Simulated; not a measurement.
## Structure relaxation of ZrIn3

The calculation used an electronic-structure code, DFT PBE, scalar-relativistic, plane waves, PAW. Cutoff 420 eV, Γ-centred k mesh, Gaussian smearing, no spin polarisation in the final step.

The start is a random cell of ZrIn3 with space group P6mm (No. 183), drawn with lower limits on the distances.

```yaml
crystal:
  lattice:
    - [4.26444, 0.00000, 0.00000]
    - [-2.13222, 3.69311, 0.00000]
    - [0.00000, 0.00000, 6.21251]
  atoms:
    - { symbol: Zr, position: [0.00000, 0.00000, 0.64744] }
    - { symbol: In, position: [0.50000, 0.00000, 0.25000] }
    - { symbol: In, position: [0.00000, 0.50000, 0.25000] }
    - { symbol: In, position: [0.50000, 0.50000, 0.25000] }
```

Cell and atoms relax at zero pressure; the relaxation can't lower the symmetry of the start. After a coarse first stage the cell is made exact in the group found at 0.06 Å.

Formation energies are uncorrected and refer to the elements' standard structures at the same level.

(1) Which crystal results?

(2) What are its volume, energy, density and gap?

Results:

(1) It ends in P6/mmm (No. 191). Conventional cell: a = 5.899 Å, c = 3.088 Å. Zr has 2 Zr at 3.09 Å and 12 In at 3.33 Å; In is coordinated by 6 In at 2.95–3.09 Å and 4 Zr at 3.33 Å.

```cif
data_structure
_symmetry_space_group_name_H-M 'P6/mmm'
_symmetry_Int_Tables_number 191
_cell_length_a 5.8988
_cell_length_b 5.8988
_cell_length_c 3.0876
_cell_angle_alpha 90.000
_cell_angle_beta 90.000
_cell_angle_gamma 120.000
_cell_volume 93.04
loop_
_atom_site_label
_atom_site_type_symbol
_atom_site_symmetry_multiplicity
_atom_site_Wyckoff_symbol
_atom_site_fract_x
_atom_site_fract_y
_atom_site_fract_z
_atom_site_occupancy
Zr1 Zr 1 b 0.00000 0.00000 0.50000 1
In1 In 3 f 0.50000 0.00000 0.00000 1
```

(2) The volume per atom is 23.26 Å³, the density is 7.78 g/cm³ and the energy over the elements is -0.15 eV/atom. The gap on the 9×9×16 mesh is 0 eV (a metal).

The final run used a 9×9×16 mesh on its 4-atom cell and 0.10 eV smearing. For metals, differences of a few meV/atom aren't resolved. A structure relaxed within its symmetry needn't be a true minimum.

Cost: 5 timed runs behind this took 5.2 s to 2.7 min of wall time each (median 31 s), on one thread (processor not recorded). The program was a development build.
